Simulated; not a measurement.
**1,2-elimination**

Start structure (CH$_{5}$BO, singlet), relaxed at PBE0-D4/def2-TZVP:

B1  (0.071, 0.020, -0.575)
H2  (-0.075, 0.848, -1.441)
O3  (0.509, -1.216, -0.923)
H4  (0.665, -1.309, -1.865)
C5  (-0.229, 0.333, 0.921)
H6  (-0.048, -0.513, 1.586)
H7  (0.377, 1.182, 1.259)
H8  (-1.270, 0.656, 1.038)
(Å)

The step: CH₅BO ([CH3][BH][OH]) → CH₃BO ([CH3][B][O]) + H₂; bonds formed: H2–H4; bonds broken: B1–H2, O3–H4. Computed with an electronic-structure code (basis: def2-TZVPP and def2-QZVPP); correlated methods freeze the cores. Extrapolation: Hartree–Fock as exp(−7.88 √X), correlation as X^−2.97. Energies below are by CCSD(T) at an estimated basis limit (MP2 extrapolated from triple and quadruple zeta, plus CCSD(T) − MP2 in triple zeta).

Problem. What are the electronic barrier and the energy of the step, from the start structure to the end structure? (Judge from chemistry; the value comes from the calculation.)

Solution. Computed: Barrier 2.569 eV; step energy 0.541 eV (uphill); reverse barrier, their difference, 2.028 eV. Barrier and step energy count from the start structure, the reverse barrier from the end structure.

The saddle point: One imaginary mode of 1676i cm⁻¹.
```csv
pair,start (Å),saddle (Å),end (Å)
H2–H4,2.32,1.00,0.75
B1–H2,1.21,1.46,3.39
O3–H4,0.96,1.35,2.97
```

Zero-point energy (harmonic, PBE0-D4): ZPE is 1.743 eV at the start and 1.553 eV at the saddle, so the barrier goes from 2.569 to 2.379 eV.

First-order rate constant out of the start structure at 898 K by transition-state theory, with harmonic vibrational free energies alone and no tunnelling: ΔA‡ = 2.398 eV, so k = (kB T/h) exp(−ΔA‡/kB T) ≈ 10^0 s⁻¹ (an order of magnitude at best: rotation, the number of equivalent paths and anharmonicity are left out).

No T1 diagnostic of these runs exceeds 0.017.

Labels in which every atom is bracketed show which atoms are joined, not bond orders.

For scale, one of the runs: CCSD(T)/def2-TZVPP, 163 basis functions, launched by `dft run in.yaml --threads 2 --pin off --events-out ev --progress --plain --max-ram 4352MiB`. Time: 20 s of wall clock on 2 CPU threads of an Arm Neoverse V2; the host was shared. Peak host memory: 1.3 GiB.
